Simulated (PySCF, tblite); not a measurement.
# C3H2F2: bond homolysis, part 2 of 3

tblite 0.8.0 and PySCF 2.14.0. Atoms count from 0. Earlier steps stand in the parts before.

## Step 12: Optimising the geometry with GFN2-xTB

This step treats CHF₂ radical, labelled `F[CH]F` (the label fixes atoms and charge, not where charge and spin sit).

The job: settings as JSON, then the geometry in Å.

```
{"job": {"kind": "relax", "xc": "GFN2-xTB", "basis": "xTB"}, "charge": 0, "multiplicity": 2}
C     -0.912500    -0.084800     0.174400
F     -1.270600    -0.909200     1.158700
F     -1.405600    -0.590100    -0.966200
H     -1.418400     0.909600     0.348000
```

Standard output:

```text
step      E/eV     max force
  0    -326.99792    2.221
  1    -327.07353    1.258
  2    -327.12181    0.732
  3    -327.14136    0.504
  4    -327.15048    0.121
  5    -327.15070    0.039
  6    -327.15080    0.033
  7    -327.15087    0.023
  8    -327.15089    0.012
  9    -327.15090    0.003
```

The steps of the relaxation:

```csv
step,energy from step 0 (eV),largest force (eV/Å)
0,0.0000,2.2206
1,-0.0756,1.2581
2,-0.1239,0.7322
3,-0.1434,0.5037
4,-0.1526,0.1207
5,-0.1528,0.0392
6,-0.1529,0.0330
7,-0.1529,0.0234
8,-0.1530,0.0117
9,-0.1530,0.0030
```

Close pairs (by a distance rule), those that changed most:

```csv
bond,before (Å),after (Å),change (Å)
C0–H3,1.129,1.081,-0.049
C0–F2,1.341,1.326,-0.016
C0–F1,1.333,1.326,-0.007
```

The end geometry stands in the next job.

## Step 13: Infrared spectrum with GFN2-xTB

The job: settings as JSON, then the geometry in Å.

```
{"job": {"kind": "ir", "xc": "GFN2-xTB", "basis": "xTB"}, "charge": 0, "multiplicity": 2}
C     -1.034388    -0.076475     0.178886
F     -1.234802    -0.929386     1.173979
F     -1.370565    -0.605621    -0.989376
H     -1.367317     0.936873     0.351425
```

Standard output:

```text
mode    cm-1     km/mol
  1     466.6      9.19
  2     748.5     28.19
  3    1141.4     57.32
  4    1154.0     67.22
  5    1227.4    219.44
  6    3052.0     15.85
ZPE 46.594  H(298)-E 57.562  G(298)-E -19.280 kJ/mol  S 257.73 J/(mol K)
```

Which atoms move in the most intense modes:

```csv
cm⁻¹,km/mol,atoms
467,9.2,"F1 39 %, F2 39 %, C0 21 %"
748,28.2,"H3 67 %, C0 27 %"
1141,57.3,H3 74 %
1154,67.2,"C0 51 %, F2 23 %, F1 23 %"
1227,219.4,"C0 62 %, H3 20 %"
3052,15.8,H3 93 %
```

## Step 14: Optimising the geometry at PBE0-D3(BJ)/def2-SVP

This step treats CHF₂ radical, labelled `F[CH]F` (the label fixes atoms and charge, not where charge and spin sit).

The job: settings as JSON, then the geometry in Å.

```
{"job": {"xc": "PBE0", "basis": "def2-SVP", "d3": "d3bj", "grid": 1, "kind": "geom"}, "charge": 0, "multiplicity": 2}
C     -1.034388    -0.076475     0.178886
F     -1.234802    -0.929386     1.173979
F     -1.370565    -0.605621    -0.989376
H     -1.367317     0.936873     0.351425
```

Standard output:

```text
step   0  E = -237.89798458  max force = 0.023846
step   1  E = -237.89171829  max force = 0.038137
step   2  E = -237.89637262  max force = 0.024617
step   3  E = -237.89788036  max force = 0.008759
step   4  E = -237.89863513  max force = 0.001667
step   5  E = -237.89865219  max force = 0.000507
step   6  E = -237.89865294  max force = 0.000187
optimisation converged
```

It took 4.2 s on 1 thread of Arm Neoverse V2, shared host.

Along the way: (the energy doesn't fall at every step)

| step | energy from step 0 (eV) | largest force component (eV/Å) |
| --- | --- | --- |
| 0 | 0.0000 | 1.2262 |
| 1 | 0.1705 | 1.9611 |
| 2 | 0.0439 | 1.2659 |
| 3 | 0.0028 | 0.4504 |
| 4 | -0.0177 | 0.0857 |
| 5 | -0.0182 | 0.0261 |
| 6 | -0.0182 | 0.0096 |

Distances of close pairs at the start and the end, largest changes first:

```csv
bond,before (Å),after (Å),change (Å)
C0–H3,1.081,1.101,+0.020
C0–F1,1.326,1.317,-0.009
C0–F2,1.326,1.317,-0.009
```

The final coordinates are the input of the step that follows.

```csv
at the end point,value
point group (found at 0.08 Å tolerance),Cs
"rotational constants (GHz, main isotopes)","68.598, 11.079, 9.682"
dipole moment (D),1.29
⟨S²⟩,0.752
```

## Step 15: Harmonic vibrations (CHF2 radical): PBE0-D3(BJ)/def2-SVP

The job: settings as JSON, then the geometry in Å.

```
{"job": {"xc": "PBE0", "basis": "def2-SVP", "d3": "d3bj", "grid": 2, "kind": "hessian"}, "charge": 0, "multiplicity": 2}
C     -1.280453    -0.366465     0.027497
F     -0.630800     0.614503    -0.563743
F     -0.725414    -0.701093     1.174351
H     -2.370346    -0.221333     0.076840
```

Standard output:

```text
coarse grid: 3880 points
cycle   1  E = -237.8045990957  dE =  3.392e-01  |g| = 4.257e-01  |ddm| = 1.493e+00
cycle   2  E = -237.7447956047  dE =  5.980e-02  |g| = 6.084e-01  |ddm| = 6.170e-01
cycle   3  E = -237.8678953323  dE = -1.231e-01  |g| = 2.880e-02  |ddm| = 3.681e-01
cycle   4  E = -237.8682252062  dE = -3.299e-04  |g| = 6.944e-03  |ddm| = 2.245e-02
cycle   5  E = -237.8682606754  dE = -3.547e-05  |g| = 2.499e-03  |ddm| = 1.301e-02
cycle   6  E = -237.8682650978  dE = -4.422e-06  |g| = 7.266e-04  |ddm| = 3.267e-03
final grid: 39792 points
cycle   7  E = -237.8986329422  dE = -1.177e-05  |g| = 1.924e-03  |ddm| = 4.989e-03
cycle   8  E = -237.8986320253  dE =  9.169e-07  |g| = 2.630e-03  |ddm| = 2.931e-03
cycle   9  E = -237.8986343776  dE = -2.352e-06  |g| = 1.400e-04  |ddm| = 1.557e-03
cycle  10  E = -237.8986343890  dE = -1.132e-08  |g| = 6.200e-05  |ddm| = 1.770e-04
cycle  11  E = -237.8986343921  dE = -3.100e-09  |g| = 1.600e-05  |ddm| = 1.102e-04
cycle  12  E = -237.8986343924  dE = -3.115e-10  |g| = 4.528e-06  |ddm| = 3.876e-05
cycle  13  E = -237.8986343924  dE = -8.868e-12  |g| = 3.378e-06  |ddm| = 7.151e-06
converged SCF energy = -237.8986343924

mode    cm-1
  1     562.6
  2     997.0
  3    1229.3
  4    1242.4
  5    1384.4
  6    3146.5
ZPE 51.213  H(298)-E 61.801  G(298)-E -14.451 kJ/mol  S 255.75 J/(mol K)
```

It took 11 s on 1 thread of Arm Neoverse V2, shared host; peak memory 0.72 GiB.

Zero-point energy 51.21 kJ/mol (xTB gave 46.59).

## Step 16: Single point (CHF₂ radical): M06-2X/def2-TZVP

Geometry: PBE0-D3(BJ)/def2-SVP.

The job: settings as JSON, then the geometry in Å.

```
{"job": {"kind": "sp", "xc": "M06-2X", "basis": "def2-TZVP", "grid": 3}, "charge": 0, "multiplicity": 2}
C     -1.280453    -0.366465     0.027497
F     -0.630800     0.614503    -0.563743
F     -0.725414    -0.701093     1.174351
H     -2.370346    -0.221333     0.076840
```

Standard output:

```text
coarse grid: 18256 points
cycle   1  E = -238.2653679552  dE =  3.836e-01  |g| = 4.280e-01  |ddm| = 1.219e+00
cycle   2  E = -238.2584560005  dE =  6.912e-03  |g| = 5.014e-01  |ddm| = 4.730e-01
cycle   3  E = -238.3336618827  dE = -7.521e-02  |g| = 3.934e-02  |ddm| = 1.978e-01
cycle   4  E = -238.3343964638  dE = -7.346e-04  |g| = 1.377e-02  |ddm| = 3.089e-02
cycle   5  E = -238.3345974163  dE = -2.010e-04  |g| = 4.440e-03  |ddm| = 2.710e-02
cycle   6  E = -238.3346270126  dE = -2.960e-05  |g| = 1.422e-03  |ddm| = 8.747e-03
cycle   7  E = -238.3346299880  dE = -2.975e-06  |g| = 3.164e-04  |ddm| = 2.954e-03
final grid: 52456 points
cycle   8  E = -238.3348563239  dE = -3.801e-06  |g| = 1.157e-03  |ddm| = 3.246e-03
cycle   9  E = -238.3348564102  dE = -8.629e-08  |g| = 1.100e-03  |ddm| = 9.282e-04
cycle  10  E = -238.3348567207  dE = -3.106e-07  |g| = 1.494e-04  |ddm| = 4.395e-04
cycle  11  E = -238.3348567329  dE = -1.212e-08  |g| = 5.788e-05  |ddm| = 1.284e-04
cycle  12  E = -238.3348567355  dE = -2.672e-09  |g| = 1.864e-05  |ddm| = 5.974e-05
converged SCF energy = -238.3348567355
```

Wall time 4.2 s (1 thread of Arm Neoverse V2, shared host).

## Step 17: Relaxing the molecule with GFN2-xTB

This step treats C₃HF₂ radical, labelled `C#C[C](F)F` (the label fixes atoms and charge, not where charge and spin sit).

The job: settings as JSON, then the geometry in Å.

```
{"job": {"kind": "relax", "xc": "GFN2-xTB", "basis": "xTB"}, "charge": 0, "multiplicity": 2}
C      1.737600     0.234800     0.021000
C      0.516600     0.077900     0.067800
C     -0.911300    -0.086300     0.182900
F     -1.262300    -0.903300     1.161100
F     -1.426300    -0.586300    -0.958100
H      2.774700     0.381000    -0.041000
```

Standard output:

```text
step      E/eV     max force
  0    -441.83048    2.997
  1    -441.89196    4.924
  2    -442.05355    1.799
  3    -442.12165    0.929
  4    -442.17971    0.689
  5    -442.21354    0.497
  6    -442.23821    0.479
  7    -442.24857    0.491
  8    -442.25933    0.482
  9    -442.27480    0.520
 10    -442.28582    0.354
 11    -442.29349    0.217
 12    -442.29641    0.422
 13    -442.29863    0.207
 14    -442.30011    0.121
 15    -442.30055    0.077
 16    -442.30092    0.068
 17    -442.30135    0.074
 18    -442.30183    0.094
 19    -442.30222    0.075
 20    -442.30251    0.062
 21    -442.30281    0.052
 22    -442.30305    0.043
 23    -442.30315    0.024
 24    -442.30318    0.016
 25    -442.30320    0.012
 26    -442.30321    0.011
 27    -442.30321    0.005
```

The steps of the relaxation:

| step | energy from step 0 (eV) | largest force (eV/Å) |
| --- | --- | --- |
| 0 | 0.0000 | 2.9968 |
| 1 | -0.0615 | 4.9241 |
| 2 | -0.2231 | 1.7989 |
| 3 | -0.2912 | 0.9286 |
| 4 | -0.3492 | 0.6889 |
| 5 | -0.3831 | 0.4969 |
| 6 | -0.4077 | 0.4793 |
| 7 | -0.4181 | 0.4912 |
| 8 | -0.4288 | 0.4816 |
| 9 | -0.4443 | 0.5201 |
| 10 | -0.4553 | 0.3537 |
| 11 | -0.4630 | 0.2174 |
| 12 | -0.4659 | 0.4217 |
| 13 | -0.4681 | 0.2066 |
| 14 | -0.4696 | 0.1213 |
| 15 | -0.4701 | 0.0771 |
| 16 | -0.4704 | 0.0679 |
| 17 | -0.4709 | 0.0744 |
| 18 | -0.4713 | 0.0936 |
| 19 | -0.4717 | 0.0746 |
| 20 | -0.4720 | 0.0617 |
| 21 | -0.4723 | 0.0520 |
| 22 | -0.4726 | 0.0426 |
| 23 | -0.4727 | 0.0237 |
| 24 | -0.4727 | 0.0164 |
| 25 | -0.4727 | 0.0119 |
| 26 | -0.4727 | 0.0114 |
| 27 | -0.4727 | 0.0051 |

Distances of close pairs at the start and the end, largest changes first:

| bond | before (Å) | after (Å) | change (Å) |
| --- | --- | --- | --- |
| C1–C2 | 1.442 | 1.354 | -0.088 |
| C2–F4 | 1.348 | 1.329 | -0.019 |
| C0–C1 | 1.232 | 1.218 | -0.014 |
| C2–F3 | 1.322 | 1.329 | +0.007 |
| C0–H5 | 1.049 | 1.049 | -0.001 |

The final coordinates are the input of the step that follows.

## Step 18: Infrared spectrum with GFN2-xTB

The job: settings as JSON, then the geometry in Å.

```
{"job": {"kind": "ir", "xc": "GFN2-xTB", "basis": "xTB"}, "charge": 0, "multiplicity": 2}
C      1.749915     0.247976     0.015852
C      0.572481    -0.059619     0.059193
C     -0.736344    -0.401210     0.108541
F     -1.376443    -0.755710     1.218503
F     -1.544772    -0.425479    -0.946516
H      2.764099     0.511816    -0.021862
```

Standard output:

```text
mode    cm-1     km/mol
  1     157.3      0.15
  2     222.1      7.38
  3     255.8      2.30
  4     424.3     16.54
  5     463.2     31.43
  6     490.8      0.28
  7     686.2     16.67
  8     789.0     34.38
  9    1185.1    284.50
 10    1408.7    209.68
 11    2117.0     19.50
 12    3393.7     32.83
ZPE 69.343  H(298)-E 86.168  G(298)-E -5.356 kJ/mol  S 306.97 J/(mol K)
```

Which atoms move in the most intense modes:

```csv
cm⁻¹,km/mol,atoms
424,16.5,"F4 37 %, F3 37 %, C0 11 %"
463,31.4,H5 82 %
686,16.7,"H5 80 %, C0 11 %"
789,34.4,"F4 33 %, F3 33 %, C0 20 %, C1 13 %"
1185,284.5,"C2 70 %, F3 15 %, F4 15 %"
1409,209.7,"C2 74 %, C0 13 %"
2117,19.5,"C1 61 %, C0 29 %"
3394,32.8,"H5 88 %, C0 12 %"
```

## Step 19: Optimising the geometry at PBE0-D3(BJ)/def2-SVP

This step treats C3HF2 radical, labelled `C#C[C](F)F` (the label fixes atoms and charge, not where charge and spin sit).

The job, as its differences from that of step 18:

```diff
@@ -1,2 +1,2 @@
-{"job": {"kind": "ir", "xc": "GFN2-xTB", "basis": "xTB"}, "charge": 0, "multiplicity": 2}
+{"job": {"xc": "PBE0", "basis": "def2-SVP", "d3": "d3bj", "grid": 1, "kind": "geom"}, "charge": 0, "multiplicity": 2}
 C      1.749915     0.247976     0.015852
```

Standard output:

```text
step   0  E = -313.90399967  max force = 0.028148
step   1  E = -313.90405115  max force = 0.011941
step   2  E = -313.90480449  max force = 0.006870
step   3  E = -313.90528117  max force = 0.005008
step   4  E = -313.90541540  max force = 0.002801
step   5  E = -313.90547677  max force = 0.002014
step   6  E = -313.90549153  max force = 0.000685
step   7  E = -313.90549545  max force = 0.000129
optimisation converged
```

It took 15 s on 1 thread of Arm Neoverse V2, shared host.

The steps of the relaxation:

```csv
step,energy from step 0 (eV),largest force component (eV/Å)
0,0.0000,1.4474
1,-0.0014,0.6140
2,-0.0219,0.3533
3,-0.0349,0.2575
4,-0.0385,0.1440
5,-0.0402,0.1036
6,-0.0406,0.0352
7,-0.0407,0.0066
```

Close pairs (by a distance rule), those that changed most:

```csv
bond,before (Å),after (Å),change (Å)
C0–H5,1.049,1.075,+0.026
C2–F3,1.329,1.311,-0.019
C2–F4,1.329,1.311,-0.018
C0–C1,1.218,1.231,+0.013
C1–C2,1.354,1.363,+0.009
```

The end geometry stands in the next job.

```csv
at the end point,value
point group (found at 0.08 Å tolerance),C2v
"rotational constants (GHz, main isotopes)","11.226, 3.901, 2.895"
dipole moment (D),1.43
⟨S²⟩,0.777
```

## Step 20: Harmonic vibrations (C₃HF₂ radical, C#C[C](F)F): PBE0-D3(BJ)/def2-SVP

The job: settings as JSON, then the geometry in Å.

```
{"job": {"xc": "PBE0", "basis": "def2-SVP", "d3": "d3bj", "grid": 2, "kind": "hessian"}, "charge": 0, "multiplicity": 2}
C      1.762157     0.184862     0.216025
C      0.564856    -0.075904     0.100131
C     -0.760501    -0.367559    -0.023980
F     -1.529021    -0.713008     0.980291
F     -1.415247    -0.327234    -1.159174
H      2.806405     0.416694     0.319991
```

Standard output:

```text
coarse grid: 6056 points
cycle   1  E = -313.7625960764  dE =  8.278e-01  |g| = 4.927e-01  |ddm| = 2.082e+00
cycle   2  E = -313.6311238851  dE =  1.315e-01  |g| = 7.521e-01  |ddm| = 9.528e-01
cycle   3  E = -313.8506594980  dE = -2.195e-01  |g| = 1.365e-01  |ddm| = 6.156e-01
cycle   4  E = -313.8599397600  dE = -9.280e-03  |g| = 4.906e-02  |ddm| = 1.507e-01
cycle   5  E = -313.8614353613  dE = -1.496e-03  |g| = 8.641e-03  |ddm| = 4.612e-02
cycle   6  E = -313.8615608857  dE = -1.255e-04  |g| = 4.281e-03  |ddm| = 2.081e-02
cycle   7  E = -313.8615927200  dE = -3.183e-05  |g| = 2.670e-03  |ddm| = 1.080e-02
cycle   8  E = -313.8616030266  dE = -1.031e-05  |g| = 1.157e-03  |ddm| = 5.269e-03
cycle   9  E = -313.8616070576  dE = -4.031e-06  |g| = 5.924e-04  |ddm| = 3.635e-03
final grid: 62208 points
cycle  10  E = -313.9055562478  dE = -1.608e-05  |g| = 2.915e-03  |ddm| = 9.539e-03
cycle  11  E = -313.9055545543  dE =  1.693e-06  |g| = 3.976e-03  |ddm| = 5.600e-03
cycle  12  E = -313.9055604406  dE = -5.886e-06  |g| = 3.522e-04  |ddm| = 3.059e-03
cycle  13  E = -313.9055606014  dE = -1.608e-07  |g| = 2.459e-04  |ddm| = 5.866e-04
cycle  14  E = -313.9055607041  dE = -1.027e-07  |g| = 2.217e-04  |ddm| = 5.599e-04
cycle  15  E = -313.9055608035  dE = -9.936e-08  |g| = 7.022e-05  |ddm| = 6.332e-04
cycle  16  E = -313.9055608213  dE = -1.784e-08  |g| = 3.207e-05  |ddm| = 3.786e-04
cycle  17  E = -313.9055608223  dE = -9.269e-10  |g| = 8.466e-06  |ddm| = 6.449e-05
cycle  18  E = -313.9055608224  dE = -1.013e-10  |g| = 2.592e-06  |ddm| = 2.408e-05
cycle  19  E = -313.9055608224  dE = -6.139e-12  |g| = 2.253e-06  |ddm| = 6.900e-06
converged SCF energy = -313.9055608224

mode    cm-1
  1     172.4
  2     187.9
  3     323.3
  4     367.2
  5     506.8
  6     590.8
  7     757.8
  8     827.5
  9    1372.9
 10    1486.4
 11    2061.1
 12    3478.6
ZPE 72.570  H(298)-E 88.998  G(298)-E -1.867 kJ/mol  S 304.76 J/(mol K)
```

It took 57 s on 1 thread of Arm Neoverse V2, shared host; peak memory 1.2 GiB.

Zero-point energy 72.57 kJ/mol (xTB gave 69.34).

## Step 21: Single point (C₃HF₂ radical, C#C[C](F)F): M06-2X/def2-TZVP

Geometry: PBE0-D3(BJ)/def2-SVP.

The job: settings as JSON, then the geometry in Å.

```
{"job": {"kind": "sp", "xc": "M06-2X", "basis": "def2-TZVP", "grid": 3}, "charge": 0, "multiplicity": 2}
C      1.762157     0.184862     0.216025
C      0.564856    -0.075904     0.100131
C     -0.760501    -0.367559    -0.023980
F     -1.529021    -0.713008     0.980291
F     -1.415247    -0.327234    -1.159174
H      2.806405     0.416694     0.319991
```

Standard output:

```text
coarse grid: 28616 points
cycle   1  E = -314.3826083003  dE =  9.719e-01  |g| = 4.970e-01  |ddm| = 2.283e+00
cycle   2  E = -314.3405153284  dE =  4.209e-02  |g| = 6.259e-01  |ddm| = 6.189e-01
cycle   3  E = -314.4784739180  dE = -1.380e-01  |g| = 8.707e-02  |ddm| = 3.357e-01
cycle   4  E = -314.4813883874  dE = -2.914e-03  |g| = 5.063e-02  |ddm| = 9.278e-02
cycle   5  E = -314.4828751379  dE = -1.487e-03  |g| = 9.081e-03  |ddm| = 4.854e-02
cycle   6  E = -314.4830019281  dE = -1.268e-04  |g| = 4.804e-03  |ddm| = 2.230e-02
cycle   7  E = -314.4830402762  dE = -3.835e-05  |g| = 2.303e-03  |ddm| = 1.438e-02
cycle   8  E = -314.4830483292  dE = -8.053e-06  |g| = 6.648e-04  |ddm| = 6.831e-03
final grid: 80688 points
cycle   9  E = -314.4836571313  dE = -6.660e-06  |g| = 1.106e-03  |ddm| = 1.466e-02
cycle  10  E = -314.4836573826  dE = -2.514e-07  |g| = 1.073e-03  |ddm| = 2.763e-03
cycle  11  E = -314.4836578233  dE = -4.407e-07  |g| = 3.066e-04  |ddm| = 9.723e-04
cycle  12  E = -314.4836579058  dE = -8.241e-08  |g| = 2.020e-04  |ddm| = 4.630e-04
cycle  13  E = -314.4836579529  dE = -4.710e-08  |g| = 7.646e-05  |ddm| = 3.387e-04
cycle  14  E = -314.4836579691  dE = -1.624e-08  |g| = 3.935e-05  |ddm| = 2.571e-04
cycle  15  E = -314.4836579740  dE = -4.922e-09  |g| = 1.505e-05  |ddm| = 1.844e-04
converged SCF energy = -314.4836579740
```

It took 15 s on 1 thread of Arm Neoverse V2, shared host; peak memory 0.65 GiB.

## Step 22: Relaxing the molecule with GFN2-xTB

This step treats C₃HF₂ radical, labelled `[C]#CC(F)F` (the label fixes atoms and charge, not where charge and spin sit).

The job: settings as JSON, then the geometry in Å.

```
{"job": {"kind": "relax", "xc": "GFN2-xTB", "basis": "xTB"}, "charge": 0, "multiplicity": 2}
C      1.737600     0.234800     0.021000
C      0.516600     0.077900     0.067800
C     -0.911300    -0.086300     0.182900
F     -1.262300    -0.903300     1.161100
F     -1.426300    -0.586300    -0.958100
H     -1.426900     0.893200     0.359800
```

Standard output:

```text
step      E/eV     max force
  0    -440.52659    4.547
  1    -440.18801   12.338
  2    -440.62812    0.891
  3    -440.63280    0.258
  4    -440.63465    0.275
  5    -440.63634    0.375
  6    -440.63813    0.252
  7    -440.63880    0.092
  8    -440.63926    0.123
  9    -440.63986    0.250
 10    -440.64062    0.298
 11    -440.64142    0.215
 12    -440.64203    0.070
 13    -440.64241    0.085
 14    -440.64269    0.130
 15    -440.64292    0.108
 16    -440.64302    0.048
 17    -440.64304    0.008
```

Hardware: 1 thread of Arm Neoverse V2, shared host.

Relaxation path: (the energy doesn't fall at every step)

```csv
step,energy from step 0 (eV),largest force (eV/Å)
0,0.0000,4.5472
1,0.3386,12.3379
2,-0.1015,0.8912
3,-0.1062,0.2582
4,-0.1081,0.2754
5,-0.1098,0.3746
6,-0.1115,0.2524
7,-0.1122,0.0924
8,-0.1127,0.1229
9,-0.1133,0.2497
10,-0.1140,0.2977
11,-0.1148,0.2152
12,-0.1154,0.0701
13,-0.1158,0.0854
14,-0.1161,0.1303
15,-0.1163,0.1085
16,-0.1164,0.0483
17,-0.1164,0.0083
```

Distances of close pairs at the start and the end, largest changes first:

| bond | before (Å) | after (Å) | change (Å) |
| --- | --- | --- | --- |
| C0–C1 | 1.232 | 1.195 | -0.037 |
| C1–C2 | 1.442 | 1.471 | +0.029 |
| C2–F3 | 1.322 | 1.348 | +0.026 |
| C2–H5 | 1.121 | 1.104 | -0.017 |
| C2–F4 | 1.348 | 1.348 | -0.000 |

The end geometry stands in the next job.

## Step 23: Infrared spectrum with GFN2-xTB

The job: settings as JSON, then the geometry in Å.

```
{"job": {"kind": "ir", "xc": "GFN2-xTB", "basis": "xTB"}, "charge": 0, "multiplicity": 2}
C      1.716150     0.168118     0.004466
C      0.525126     0.152281     0.094723
C     -0.927881    -0.064513     0.174634
F     -1.237244    -0.920876     1.168030
F     -1.403265    -0.598235    -0.967776
H     -1.445527     0.893257     0.360439
```

Standard output:

```text
mode    cm-1     km/mol
  1     155.9      1.36
  2     186.4      7.75
  3     429.8     11.47
  4     438.3      0.00
  5     559.4      5.98
  6     878.8      6.39
  7    1024.8    205.02
  8    1077.6    156.47
  9    1216.2     83.08
 10    1221.4      4.53
 11    2291.8      5.92
 12    2842.3     10.70
ZPE 73.706  H(298)-E 89.149  G(298)-E -1.813 kJ/mol  S 305.09 J/(mol K)
```

Hardware: 1 thread of Arm Neoverse V2, shared host.

Which atoms move in the most intense modes:

| cm⁻¹ | km/mol | atoms |
| --- | --- | --- |
| 186 | 7.8 | C1 45 %, C0 37 % |
| 430 | 11.5 | F3 31 %, F4 31 %, C1 23 % |
| 559 | 6.0 | C2 25 %, F3 25 %, F4 25 %, C1 18 % |
| 879 | 6.4 | C2 46 %, C0 18 %, C1 11 %, H5 11 % |
| 1025 | 205.0 | C2 63 %, F4 17 %, F3 17 % |
| 1078 | 156.5 | C2 52 %, F3 15 %, F4 15 %, H5 14 % |
| 1216 | 83.1 | H5 71 %, C2 26 % |
| 2842 | 10.7 | H5 94 % |

## Step 24: Geometry optimisation at PBE0-D3(BJ)/def2-SVP

This step treats C3HF2 radical, labelled `[C]#CC(F)F` (the label fixes atoms and charge, not where charge and spin sit).

The job, as its differences from that of step 23:

```diff
@@ -1,2 +1,2 @@
-{"job": {"kind": "ir", "xc": "GFN2-xTB", "basis": "xTB"}, "charge": 0, "multiplicity": 2}
+{"job": {"xc": "PBE0", "basis": "def2-SVP", "d3": "d3bj", "grid": 1, "kind": "geom"}, "charge": 0, "multiplicity": 2}
 C      1.716150     0.168118     0.004466
```

Standard output:

```text
step   0  E = -313.83241504  max force = 0.040527
step   1  E = -313.83147334  max force = 0.018673
step   2  E = -313.83245929  max force = 0.006824
step   3  E = -313.83333587  max force = 0.012806
step   4  E = -313.83393723  max force = 0.005774
step   5  E = -313.83399868  max force = 0.001871
step   6  E = -313.83400539  max force = 0.000643
step   7  E = -313.83400636  max force = 0.000115
optimisation converged
```

Run time: 17 s. Hardware: 1 thread of Arm Neoverse V2, shared host.

Step by step: (the energy doesn't fall at every step)

```csv
step,energy from step 0 (eV),largest force component (eV/Å)
0,0.0000,2.0840
1,0.0256,0.9602
2,-0.0012,0.3509
3,-0.0251,0.6585
4,-0.0414,0.2969
5,-0.0431,0.0962
6,-0.0433,0.0331
7,-0.0433,0.0059
```

Distances of close pairs at the start and the end, largest changes first:

```csv
bond,before (Å),after (Å),change (Å)
C0–C1,1.195,1.212,+0.018
C2–F4,1.348,1.346,-0.002
C2–F3,1.348,1.346,-0.002
C1–C2,1.471,1.471,-0.001
C2–H5,1.104,1.105,+0.000
```

The next job starts from the end point, and lists it.

```csv
at the end point,value
point group (found at 0.08 Å tolerance),Cs
"rotational constants (GHz, main isotopes)","10.084, 4.315, 3.211"
dipole moment (D),1.54
⟨S²⟩,0.793
```

(Continued in part 3 of 3.)
